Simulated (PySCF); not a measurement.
Compound: nitrobenzene, C₆H₅NO₂.
Bonds: O1–N2 (double), N2–O3, N2–C4, C4–C5 (aromatic), C5–C6 (aromatic), C6–C7 (aromatic), C7–C8 (aromatic), C8–C9 (aromatic), C4–C9 (aromatic). Hydrogens: H10 on C5; H11 on C6; H12 on C7; H13 on C8; H14 on C9.

The same species was optimised twice, with GFN2-xTB and with PBE0-D3(BJ)/def2-SVP (PySCF), and the same property calculations (PySCF, gas phase) were run on both structures.

```json
{"coordinate": "N2–C4 (Å)", "GFN2-xTB": "1.442", "PBE0-D3(BJ)/def2-SVP": "1.471", "change": "+0.029"}
{"coordinate": "C5–C6 (Å)", "GFN2-xTB": "1.382", "PBE0-D3(BJ)/def2-SVP": "1.392", "change": "+0.010"}
{"coordinate": "C8–C9 (Å)", "GFN2-xTB": "1.382", "PBE0-D3(BJ)/def2-SVP": "1.392", "change": "+0.010"}
{"coordinate": "C7–C8 (Å)", "GFN2-xTB": "1.387", "PBE0-D3(BJ)/def2-SVP": "1.396", "change": "+0.009"}
{"coordinate": "C6–C7 (Å)", "GFN2-xTB": "1.387", "PBE0-D3(BJ)/def2-SVP": "1.396", "change": "+0.009"}
{"coordinate": "N2–O3 (Å)", "GFN2-xTB": "1.212", "PBE0-D3(BJ)/def2-SVP": "1.210", "change": "-0.002"}
{"coordinate": "O1=N2 (Å)", "GFN2-xTB": "1.212", "PBE0-D3(BJ)/def2-SVP": "1.211", "change": "-0.001"}
{"coordinate": "C4–C5 (Å)", "GFN2-xTB": "1.389", "PBE0-D3(BJ)/def2-SVP": "1.391", "change": "+0.002"}
{"coordinate": "C4–C9 (Å)", "GFN2-xTB": "1.390", "PBE0-D3(BJ)/def2-SVP": "1.391", "change": "+0.001"}
{"coordinate": "C5–C4–C9 (°)", "GFN2-xTB": "121.4", "PBE0-D3(BJ)/def2-SVP": "122.4", "change": "+1.0"}
{"coordinate": "N2–C4–C9 (°)", "GFN2-xTB": "119.3", "PBE0-D3(BJ)/def2-SVP": "118.7", "change": "-0.6"}
{"coordinate": "C4–C5–C6 (°)", "GFN2-xTB": "119.0", "PBE0-D3(BJ)/def2-SVP": "118.5", "change": "-0.5"}
{"coordinate": "C4–C9–C8 (°)", "GFN2-xTB": "119.0", "PBE0-D3(BJ)/def2-SVP": "118.5", "change": "-0.5"}
{"coordinate": "O1–N2–O3 (°)", "GFN2-xTB": "124.7", "PBE0-D3(BJ)/def2-SVP": "125.2", "change": "+0.5"}
{"coordinate": "N2–C4–C5 (°)", "GFN2-xTB": "119.4", "PBE0-D3(BJ)/def2-SVP": "118.9", "change": "-0.5"}
{"coordinate": "O1–N2–C4 (°)", "GFN2-xTB": "117.7", "PBE0-D3(BJ)/def2-SVP": "117.4", "change": "-0.3"}
{"coordinate": "O3–N2–C4 (°)", "GFN2-xTB": "117.7", "PBE0-D3(BJ)/def2-SVP": "117.4", "change": "-0.3"}
{"coordinate": "O1–N2–C4–C5 (°)", "GFN2-xTB": "180", "PBE0-D3(BJ)/def2-SVP": "179", "change": "-1"}
```

Rotational constants: A = 4033, B = 1310, C = 989.1 MHz (GFN2-xTB) against A = 3998, B = 1294, C = 977.8 MHz (PBE0-D3(BJ)/def2-SVP). Point groups within 0.08 Å: C2v and C2v. Atoms that the bonding makes alike are paired by their places after alignment.

On the GFN2-xTB structure: HOMO (eV) -8.22 [PBE0/pcSseg-1]; LUMO (eV) -2.56 [PBE0/pcSseg-1]; dipole (D) 4.64 [PBE0/pcSseg-1]; GIAO shielding of O1/O3 (mean) (ppm) -288.4 [PBE0/pcSseg-1]; GIAO shielding of N2 (ppm) -127.1 [PBE0/pcSseg-1]; GIAO shielding of C4 (ppm) 36.0 [PBE0/pcSseg-1]; GIAO shielding of C5/C9 (mean) (ppm) 54.9 [PBE0/pcSseg-1]; GIAO shielding of C6/C8 (mean) (ppm) 52.6 [PBE0/pcSseg-1]; GIAO shielding of C7 (ppm) 45.6 [PBE0/pcSseg-1].

What do these properties become on the PBE0-D3(BJ)/def2-SVP structure?

| property | level | on GFN2-xTB | on PBE0-D3(BJ)/def2-SVP | change |
| --- | --- | --- | --- | --- |
| HOMO (eV) | PBE0/pcSseg-1 | -8.22 | -8.17 | +0.05 |
| LUMO (eV) | PBE0/pcSseg-1 | -2.56 | -2.49 | +0.07 |
| dipole (D) | PBE0/pcSseg-1 | 4.64 | 4.54 | -0.10 |
| energy, GFN2-xTB geometry as zero (kcal/mol) | PBE0/pcSseg-1 | 0.0 | -0.3 | -0.3 |
| GIAO shielding of O1/O3 (mean) (ppm) | PBE0/pcSseg-1 | -288.4 | -282.3 | +6.1 |
| GIAO shielding of N2 (ppm) | PBE0/pcSseg-1 | -127.1 | -127.7 | -0.6 |
| GIAO shielding of C4 (ppm) | PBE0/pcSseg-1 | 36.0 | 32.0 | -4.0 |
| GIAO shielding of C5/C9 (mean) (ppm) | PBE0/pcSseg-1 | 54.9 | 54.4 | -0.5 |
| GIAO shielding of C6/C8 (mean) (ppm) | PBE0/pcSseg-1 | 52.6 | 50.2 | -2.4 |
| GIAO shielding of C7 (ppm) | PBE0/pcSseg-1 | 45.6 | 43.9 | -1.7 |

The heavy atoms differ by 0.015 Å rms after alignment. Among bonds between heavy atoms N2–C4 changes most (+0.029 Å). Changes are differences of the printed values. Neither structure is proved a minimum here.

The values belong to the conformer `[O:1]=[N+:2]([O-:3])[c:4]1[cH:5][cH:6][cH:7][cH:8][cH:9]1`: O1–N2–C4–C5 179°.

Wall-clock times with 14 atoms in the input: PBE0/pcSseg-1 NMR shielding (2 runs), 21 s each; PBE0-D3(BJ)/def2-SVP geometry optimisation, 2.8 min. They ran on one thread of Arm Neoverse V1 (where recorded). Each time covers all that its run computed. Some hosts were shared with other jobs, which can slow a run.
